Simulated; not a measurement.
Results of PBE-D3(BJ) (PAW) for skutterudite CoSb₃.

Input file:

Input:
```yaml
crystal:
  lattice:
    - [-4.4711385865, 4.4711385865, 4.4711385865]
    - [4.4711385865, -4.4711385865, 4.4711385865]
    - [4.4711385865, 4.4711385865, -4.4711385865]
  atoms:
    - { symbol: Co, position: [0.0, 0.0, 0.5] }
    - { symbol: Co, position: [0.5, 0.5, 0.5] }
    - { symbol: Co, position: [0.5, 0.0, 0.0] }
    - { symbol: Co, position: [0.0, 0.5, 0.0] }
    - { symbol: Sb, position: [0.8409082336, 0.6664572532, 0.5073654868] }
    - { symbol: Sb, position: [0.5073654868, 0.8409082336, 0.6664572532] }
    - { symbol: Sb, position: [0.1744509805, 0.8409082336, 0.3335427468] }
    - { symbol: Sb, position: [0.4926345132, 0.1590917664, 0.3335427468] }
    - { symbol: Sb, position: [0.8255490195, 0.1590917664, 0.6664572532] }
    - { symbol: Sb, position: [0.6664572532, 0.5073654868, 0.8409082336] }
    - { symbol: Sb, position: [0.6664572532, 0.8255490195, 0.1590917664] }
    - { symbol: Sb, position: [0.1590917664, 0.6664572532, 0.8255490195] }
    - { symbol: Sb, position: [0.3335427468, 0.4926345132, 0.1590917664] }
    - { symbol: Sb, position: [0.3335427468, 0.1744509805, 0.8409082336] }
    - { symbol: Sb, position: [0.1590917664, 0.3335427468, 0.4926345132] }
    - { symbol: Sb, position: [0.8409082336, 0.3335427468, 0.1744509805] }
basis:
  ecutwfc: 520
  ecutrho_ratio: 4
  xc_grid: 2
kpoints:
  mp_grid: { grid: [6, 6, 6] }
hamiltonian:
  xc: pbe
  dispersion: d3bj
  pseudopotentials: { kind: paw }
scf:
  occupations: { method: fermi_dirac, width: 0.01 }
output:
  forces: true
  stress: true
  eigenvalues: true
relax:
  f_tol: 0.004
  escape_saddle: false
  max_steps: 80
```

From the output:

```
WARN output.stress: scf.convergence.dr2_threshold = 1.6e-8 eV (the default of a walk held to its f_tol) is looser than the 1.6e-9 eV advised for a printed …
Relaxation: its limit of steps is 80 (relax.max_steps)
Crystal: 16 atoms, lattice volume = 357.532 Å³
Basis set: ecut = 520 eV, 9693 PW (Γ), exchange–correlation on 120×120×120 points (8 copies of the dense FFT grid, shifted against one another)
Bands: 149, of which v1, the nominal top of the filled ones, is band 124 counted from 1 (123 counted from 0)
Symmetry: 24 space group operations
Space group: Im-3 (ITA 204), of the structure as read, at distance tolerance 7.1e-5 Å
k-points: 18 of 216
Functional: x = pbe(κ = 0.804, μ = 0.2195149727645171), c = pbe(β = 0.06672455060314922)
SCF iter   1: F=—  HF=-98329.048664 eV  |F-HF|=—  |Δ(HF+E_count)|=         —  Δρ=2.51e-3  dr2=1.76e-2
SCF iter   2: F=—  HF=-98329.057532 eV  |F-HF|=—  |Δ(HF+E_count)|=   8.87e-3  Δρ=6.05e-3  dr2=1.09e-1
  ...
SCF 1 converged in 8 iterations: F = -98329.052796 eV  dr2 = 1.50e-7
Crystal: 16 atoms, lattice volume = 357.532 Å³
Initial density: handed on by an earlier stage of this run
  ...
relax step   3: F+E_penalty+E_count = -98329.05282400 eV  Δ(F+E_penalty+E_count) = -2.794e-5 eV  max|allowed force component| = 1.595e-4 eV/Å  Δτ_max = 0.0006 Å  (6 SCF iters, accepted)
SCF converged after 6 iterations
Free energy (F): -98329.052824 eV
Internal energy: -98329.052824 eV  (E = F + TS)
E sigma→0 (E₀):  -98329.052824 eV
Fermi energy:    12.753648 eV
--- Forces (eV/Å), atoms counted from 1 ---
  atom   1  Co     0.00000000    -0.00000000     0.00000000
  atom   2  Co     0.00000000    -0.00000000     0.00000000
  atom   3  Co     0.00000000    -0.00000000    -0.00000000
  atom   4  Co     0.00000000    -0.00000000     0.00000000
  atom   5  Sb     0.00010010    -0.00015949     0.00000000
  atom   6  Sb     0.00000000     0.00010010    -0.00015949
  atom   7  Sb    -0.00000000    -0.00010010    -0.00015949
  atom   8  Sb    -0.00000000    -0.00010010     0.00015949
  atom   9  Sb     0.00000000     0.00010010     0.00015949
  atom  10  Sb    -0.00015949    -0.00000000     0.00010010
  atom  11  Sb     0.00015949     0.00000000     0.00010010
  atom  12  Sb     0.00010010     0.00015949     0.00000000
  atom  13  Sb     0.00015949    -0.00000000    -0.00010010
  atom  14  Sb    -0.00015949     0.00000000    -0.00010010
  atom  15  Sb    -0.00010010     0.00015949     0.00000000
  atom  16  Sb    -0.00010010    -0.00015949     0.00000000
--- Stress (GPa, compression-positive) ---
        1.995385      -0.000000       0.000000
       -0.000000       1.995385      -0.000000
        0.000000      -0.000000       1.995385
  P = ⅓ Tr σ = 1.9954 GPa (19.954 kbar)
```

The cell is one volume of an energy–volume scan, off the minimum.

The program is an electronic-structure code.
